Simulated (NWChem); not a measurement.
# doublet [CH2]+ at USPW92/6-311+G(d,p) (COSMO propanol)

Aim: a single-point energy of doublet [CH2]+. 

The calculation is run with NWChem 7.3.0.

## (1) The system as given

[CH2]+: 3 atoms, total charge +1, spin state doublet. SMILES of the parent species: `[CH2]`. The coordinates come from a GFN2-xTB relaxation. That shape belongs to the parent species and isn't relaxed for this state.

Bond lengths: C1–H2 1.062 Å, C1–H3 1.062 Å. Angles: H2–C1–H3 135.1°.

## (2) A single-point energy at USPW92/6-311+G(d,p) (COSMO propanol)

The input, nw.xyz:

```xyz
3

C      0.161210    -0.206190     0.067950
H      0.548430     0.731710     0.380840
H     -0.709640    -0.525520    -0.448790
```

The input, nw.nw:

```
start nw
memory stack 880 mb heap 220 mb global 1100 mb
charge 1

geometry units angstrom noautosym nocenter noautoz
 load format xyz nw.xyz
end

basis spherical
 C library 6-311+G**
 H library 6-311+G**
end

cosmo
 dielec 20.524
end

dft
 xc slater pw91lda
 mult 2
 grid fine
 iterations 150
end

task dft energy
```

Launch:

```bash
$ nwchem nw.nw > nw.out
```

The program printed:

```text
Northwest Computational Chemistry Package (NWChem) 7.3.0
             --------------------------------------------------------

           Job information
           ---------------

    nwchem branch   = 7.3.0
    use scalapack   = T
    input           = nw.nw
    prefix          = nw.
    data base       = ./nw.db
    status          = startup
    nproc           =        1

           Memory information
           ------------------

    heap     =     28835840 doubles =      220.0 Mbytes
    stack    =    115343357 doubles =      880.0 Mbytes
    global   =    144179200 doubles =     1100.0 Mbytes (distinct from heap & stack)
    total    =    288358397 doubles =     2200.0 Mbytes
    verify   = yes
    hardfail = no

           Directory information
           ---------------------

  0 permanent = .
  0 scratch   = .

                                NWChem Input Module
                                -------------------

 Scaling coordinates for geometry "geometry" by  1.889725989
 (inverse scale =  0.529177249)

                             Geometry "geometry" -> ""
                             -------------------------

 Output coordinates in angstroms (scale by  1.889725989 to convert to a.u.)

  No.       Tag          Charge          X              Y              Z
 ---- ---------------- ---------- -------------- -------------- --------------
    1 C                    6.0000     0.16121000    -0.20619000     0.06795000
    2 H                    1.0000     0.54843000     0.73171000     0.38084000
    3 H                    1.0000    -0.70964000    -0.52552000    -0.44879000

      Atomic Mass
      -----------

      C                 12.000000
      H                  1.007825

 Effective nuclear repulsion energy (a.u.)       6.2501275655

[... 118 lines left out ...]
          Convergence on energy requested:  1.00D-06
[... 1 line left out ...]
          Convergence on gradient requested:  5.00D-04
[... 19 lines left out ...]
          Convergence Information
[... 2 lines left out ...]
          total energy or number of iterations.
[... 29 lines left out ...]
 1-e energy   =     -55.419856
[... 15 lines left out ...]
   convergence    iter        energy       DeltaE   RMS-Dens  Diis-err    time
[... 21 lines left out ...]
         Total DFT energy =      -38.488365419740
[... 1 line left out ...]
           Coulomb energy =       21.531801651038
[... 1 line left out ...]
 Nuclear repulsion energy =        6.250127565536
[... 10 lines left out ...]
                 gas phase energy =       -38.361911410575
[... 1 line left out ...]
 (electrostatic) solvation energy =         0.126454009165 (   79.35 kcal/mol)
[... 248 lines left out ...]
                     DFT Final Beta Molecular Orbital Analysis
[... 246 lines left out ...]
   alpha - beta orbital overlaps
   -----------------------------

   alpha      1      2      3      4      5      6      7      8      9     10
    beta      1      2      3      5      4      6      7      8     10      9
 overlap   1.000  0.998  1.000  0.996  1.000  0.998  0.998  0.941  0.938  0.995

   alpha     11     12     13     14     15     16     17     18     19     20
    beta     11     12     13     15     14     16     17     18     19     20
 overlap   0.997  0.999  0.999  0.989  1.000  0.999  0.992  1.000  0.998  0.998

   alpha     21     22     23     24     25     26     27     28     29     30
    beta     21     22     23     24     25     26     27     28     29     31
 overlap   0.999  1.000  0.999  0.999  0.999  1.000  0.996  0.996  0.988  0.983

   alpha     31     32     33     34
    beta     30     32     33     34
 overlap   1.000  0.995  1.000  1.000

     --------------------------
     Expectation value of S2:
     --------------------------
      <S2> =      0.7513 (Exact =     0.7500)

 center of mass
 --------------
 x =   0.23892479 y =  -0.30558837 z =   0.10070677

 moments of inertia (a.u.)
 ------------------
           4.736462145893          -2.385328246086          -2.030096402855
          -2.385328246086           4.511113146390          -1.682670355403
          -2.030096402855          -1.682670355403           6.642380941837

     Multipole analysis of the density
     ---------------------------------

     L   x y z        total         alpha         beta         nuclear
     -   - - -        -----         -----         ----         -------
     0   0 0 0      1.000000     -4.000000     -3.000000      8.000000

     1   1 0 0      0.027525     -1.027150     -0.468538      1.523214
[... 8 lines of this table left out ...]
     2   0 0 2     -3.091951     -2.587512     -1.840570      1.336131

 Task  times  cpu:        0.5s     wall:        0.5s
 Total times  cpu:        0.5s     wall:        0.5s
```

Run time: 0.96 s. Hardware: 1 thread of AMD EPYC 9B45 (Zen 5), shared host; peak memory 0.11 GiB.

## (3) Summary of results

At USPW92/6-311+G** (COSMO propanol):

| quantity | value |
| --- | --- |
| total energy | -38.48837 Eh |
| HOMO energy (highest over α and β) | -10.28 eV |
| LUMO energy (lowest over α and β) | -9.18 eV |
| solvent term in the energy | -332.0 kJ/mol |
| ⟨S²⟩ | 0.751 |
